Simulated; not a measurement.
The input, for the program:

```yaml
crystal:
  periodic: [false, false, false]
  atoms:
    - {symbol: S, position_ang: [0.000000, 0.000000, 0.000000]}
    - {symbol: Be, position_ang: [0.000000, 0.000000, 2.262000]}
basis:
  gaussian: {orbitals: cc-pVDZ}
total_charge: 1
magnetization: {spin_polarized: true, initial_magnetization: 1}
correlation: {method: bccd, electrons: all}
```

```sh
$ dft run in.yaml --threads 1 --pin off --events-out ev --progress --plain --max-ram 2393MiB
```

Log:

```
322 factors; integrals over basis functions are off by at most 1.0e-3 eV
mean field evaluation 1: about -11203.6234 eV, gradient 1.6e1 eV
mean field evaluation 2: about -11203.6526 eV, gradient 1.6e1 eV
mean field evaluation 4: about -11205.8658 eV, gradient 1.1e0 eV
mean field evaluation 8: about -11205.8968 eV, gradient 2.5e-1 eV
mean field evaluation 16: about -11205.9406 eV, gradient 1.1e-1 eV
mean field evaluation 32: about -11205.9443 eV, gradient 3.8e-5 eV
mean field evaluation 64: about -11205.9037 eV, gradient 3.4e-1 eV
mean field evaluation 96: about -11205.8076 eV, gradient 3.5e-5 eV
mean field evaluation 128: about -11205.9443 eV, gradient 5.4e-5 eV
mean field evaluation 160: about -11204.4741 eV, gradient 1.0e1 eV
...
cycle   3  -4.08140597 eV  change    1.0e-2 eV  update   8.3e-3
cycle   4  -4.07731175 eV  change    4.1e-3 eV  update   5.9e-3
cycle   5  -4.07779251 eV  change   -4.8e-4 eV  update   3.1e-3
cycle   6  -4.07788266 eV  change   -9.0e-5 eV  update   1.3e-3
cycle   7  -4.07775423 eV  change    1.3e-4 eV  update   6.8e-4
cycle   8  -4.07771858 eV  change    3.6e-5 eV  update   3.5e-4
cycle   9  -4.07771303 eV  change    5.6e-6 eV  update   1.8e-4
cycle  10  -4.07776576 eV  change   -5.3e-5 eV  update   9.3e-5
cycle  11  -4.07781729 eV  change   -5.2e-5 eV  update   4.1e-5
cycle  12  -4.07782034 eV  change   -3.0e-6 eV  update   1.5e-5
Total energy: -11210.02213025 eV, -411.9607148607 hartree
```

Ran on 1 thread of Arm Neoverse V2, shared host: 5.5 s wall, 0.14 GiB peak host memory.
